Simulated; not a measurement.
Reactions of C$_{3}$H$_{6}$FN (`NC1(F)CC1`).

Program: an electronic-structure code. Geometries: PBE0-D4/def2-TZVP. ΔE: electronic, gas phase. CCSD(T)/CBS is the MP2 limit (def2-TZVPP, def2-QZVPP) plus CCSD(T) − MP2 in def2-TZVPP, frozen cores. This one scheme is used for every species, atoms too. DFT in def2-TZVPP. B3LYP here is the variant with VWN-RPA as its local correlation; programs differ in this. No spin–orbit coupling; open shells (•) take unrestricted orbitals. Spin–orbit coupling would lower the free atoms: a little for C, F. Each species was taken in one conformer, which may not be the lowest.

```json
{"reaction": "`NC1(F)CC1` + H₂ → `FC1CC1` + NH₃", "B3LYP-D4 (eV)": "-0.49", "PBE0-D4 (eV)": "-0.48", "HF/CBS(def2) (eV)": "-0.68", "CCSD(T)/CBS(def2) (eV)": "-0.52"}
{"reaction": "`NC1(F)CC1` → `C/C=N/CF`", "B3LYP-D4 (eV)": "-0.22", "PBE0-D4 (eV)": "0.03", "HF/CBS(def2) (eV)": "-0.33", "CCSD(T)/CBS(def2) (eV)": "-0.13"}
{"reaction": "`NC1(F)CC1` → `C=C(F)NC`", "B3LYP-D4 (eV)": "-0.14", "PBE0-D4 (eV)": "0.08", "HF/CBS(def2) (eV)": "-0.13", "CCSD(T)/CBS(def2) (eV)": "0.01"}
{"reaction": "`NC1(F)CC1` → 3 C• + F• + 6 H• + N•", "B3LYP-D4 (eV)": "45.04", "PBE0-D4 (eV)": "45.47", "HF/CBS(def2) (eV)": "31.90", "CCSD(T)/CBS(def2) (eV)": "44.90"}
{"reaction": "`NC1(F)CC1` + H₂ → `NC1CC1` + H–F", "B3LYP-D4 (eV)": "-0.60", "PBE0-D4 (eV)": "-0.66", "HF/CBS(def2) (eV)": "-0.73", "CCSD(T)/CBS(def2) (eV)": "-0.76"}
{"reaction": "`NC1(F)CC1` + fluoromethane → `FCC1(F)CC1` + NH₃", "B3LYP-D4 (eV)": "-0.09", "PBE0-D4 (eV)": "-0.09", "HF/CBS(def2) (eV)": "-0.07", "CCSD(T)/CBS(def2) (eV)": "-0.15"}
```

Largest T1 diagnostic: 0.012, for `C/C=N/CF`.

Wall times of runs on species here (2 to 12 atoms): PBE0-D4/def2-TZVPP single point (10 runs), 0.05 to 3.5 s each on 2 to 4 threads; CCSD(T)/def2-QZVPP single point (4 runs), 0.15 to 16 s each on 2 threads; MP2/def2-QZVPP single point (6 runs), 12 to 29 s each on 2 to 4 threads; CCSD(T)/def2-TZVPP single point (10 runs), 0.1 s to 3.7 min each on 2 to 4 threads. They ran on various AMD EPYC, Arm Neoverse and Intel Xeon processors (where recorded). Some hosts were shared with other jobs. The program was a development build.
